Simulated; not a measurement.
Consider the formal exchange of groups at a C–O bond: `COC1(F)C=C1` + `C=C=COC` → `C=C=C(C)OC` + `OC1(F)C=C1`.

Isolated molecules relaxed with PBE0-D4/def2-TZVP; ΔE leaves out vibrations. CCSD(T)/CBS adds triple-zeta CCSD(T) − MP2 to the extrapolated MP2 energy (def2 sets, frozen cores). One conformer a species, not always the lowest.

`COC1(F)C=C1`:

```xyz
11

C     0.624    1.376   -0.848
O     0.994    0.173   -0.202
C     0.022   -0.338    0.607
F    -0.171    0.513    1.682
C    -0.151   -1.761    0.799
C    -1.109   -1.142    0.160
H     0.452    2.178   -0.126
H    -0.281    1.234   -1.452
H     1.451    1.648   -1.502
H     0.240   -2.679    1.207
H    -2.070   -1.203   -0.325
```

`C=C=COC`:

Cartesian coordinates in Å:
```
C -1.223 -1.261 -1.083
C -0.124 -0.599 -0.867
C 1.002 0.046 -0.699
O 1.336 0.851 0.337
C 0.342 0.990 1.327
H -1.357 -2.279 -0.724
H -2.055 -0.823 -1.630
H 1.803 -0.024 -1.427
H 0.749 1.657 2.085
H 0.099 0.021 1.775
H -0.572 1.420 0.905
```

`C=C=C(C)OC`:

Cartesian coordinates in Å:
```
C 1.693 -0.877 2.005
C 0.847 -0.417 1.132
C -0.049 0.054 0.303
C -1.371 -0.607 0.074
O 0.193 1.246 -0.333
C -0.038 1.253 -1.725
H 1.679 -0.546 3.040
H 2.453 -1.605 1.733
H -1.469 -0.980 -0.949
H -1.488 -1.451 0.752
H -2.184 0.104 0.251
H 0.275 2.233 -2.082
H 0.555 0.482 -2.231
H -1.096 1.111 -1.970
```

`OC1(F)C=C1`:

Cartesian coordinates in Å:
```
O -0.291 0.083 1.553
C 0.272 0.092 0.301
F 1.644 0.211 0.438
C -0.392 0.696 -0.830
C -0.251 -0.604 -0.863
H 0.197 -0.543 2.097
H -0.758 1.593 -1.303
H -0.421 -1.528 -1.393
```

| species | CCSD(T)/def2-TZVPP energy (Eh) |
| --- | --- |
| `COC1(F)C=C1` | -329.90688 |
| `C=C=COC` | -230.78796 |
| `C=C=C(C)OC` | -270.02761 |
| `OC1(F)C=C1` | -290.68257 |

Work out ΔE.

ΔE = (-270.02761) + (-290.68257) − (-329.90688) − (-230.78796) = -0.01534 Eh = -40.3 kJ/mol. CCSD(T)/CBS gives -42.5 kJ/mol.

Largest T1 diagnostic among the species: 0.013.

In def2-TZVPP, CCSD(T) changes the Hartree–Fock value by −4.9 kJ/mol (the triples alone add +0.4 kJ/mol) and MP2 changes it by −8.6 kJ/mol.

Wall times of runs on species here (8 to 14 atoms): PBE0-D4/def2-TZVPP single point (4 runs), 2.3 to 3.8 s each on 2 to 4 threads; PBE0-D4/def2-TZVP relaxation (4 runs), 23 to 54 s each on 2 to 4 threads; PBE0-D4/def2-TZVP vibrational analysis, 89 s on 2 threads; CCSD(T)/def2-TZVPP single point (4 runs), 72 s to 9.2 min each on 2 to 4 threads. They ran on various AMD EPYC, Arm Neoverse and Intel Xeon processors. The hosts were shared, so the times are rough. The program was a development build.
